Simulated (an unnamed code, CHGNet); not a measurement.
**Tetradymite Sb₂Te₃: volume per atom by level of theory**

No measured value is used here.

```csv
level (code),value (Å³/atom)
CHGNet 0.3.0,36.34
LDA (unnamed code),[?]
PBE (unnamed code),[?]
PBEsol (unnamed code),31.47
PBE-D3(BJ) (unnamed code),31.48
r²SCAN+rVV10 (unnamed code),32.80
```

### Question
Complete the blanks.

### Answer

- LDA (unnamed code), value (Å³/atom): 30.72
- PBE (unnamed code), value (Å³/atom): 34.16

CHGNet 0.3.0: the structure is the same, but the cell is longer along c than the first-principles ones, with wider gaps between the layers. LDA: LDA has no dispersion term either, though it tends to give short spacings of layers, chains or molecules. LDA, PBEsol: the gap of the solid is closed in this run. PBE: for a layered or molecular solid the relaxed cell lies over 5 % above the published volume, where the minimum can be shallow. PBE, PBEsol: the cell comes from a level without a dispersion term, which matters for the spacing of layers, chains or molecules. Cutoffs and k meshes differ between the levels. The unnamed code's density-functional and Hartree–Fock values are scalar-relativistic unless marked +SOC, with PAW data made under PBE.

Machine-learned potentials (CHGNet 0.3.0) are trained on DFT data: a solid inside that data is no test of them.
